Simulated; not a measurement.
fcc Ni, treated with PBE (plane waves, PAW).

A relaxed, unreconstructed slab of the (100) face has 8 atoms, two equal faces of 6.196 Å² each and an energy of -46716.0455 eV. A bulk cell of 2 atoms with the same orientation and in-plane k mesh has -11679.4466 eV. Energies are extrapolated to zero smearing.

Settings: plane-wave cutoff 500 eV, 22×22×1 k mesh (along the axes of the cell as run), Fermi–Dirac smearing 0.1 eV, spin-polarised with parallel moments, scalar-relativistic PAW data made under PBE.

Worked out: γ = (E_slab − N E_bulk per atom)/2A = [-46716.0455 − 8 × (-11679.4466/2)]/(2 × 6.196) = 0.1405 eV/Å². With 16.022 J/m² per eV/Å² this is 2.25 J/m², or 0.87 eV per surface cell and face.
